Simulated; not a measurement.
We consider fcc Ca, described by PBE (plane waves, PAW).

A relaxed, unreconstructed slab of the (310) face has 20 atoms, two equal faces of 48.291 Å² each and an energy of -36333.9979 eV. A bulk cell of 10 atoms with the same orientation and in-plane k mesh has -18168.6144 eV. Energies are extrapolated to zero smearing.

Numerical settings: plane-wave cutoff 500 eV, 10×6×1 k mesh (along the axes of the cell as run), Fermi–Dirac smearing 0.1 eV, scalar-relativistic PAW data made under PBE.

Worked out: γ = (E_slab − N E_bulk per atom)/2A = [-36333.9979 − 20 × (-18168.6144/10)]/(2 × 48.291) = 0.0335 eV/Å². With 16.022 J/m² per eV/Å² this is 0.54 J/m², or 1.62 eV per surface cell and face.

Note: the run warned of electron density left in the vacuum.

The program is a first-principles code.
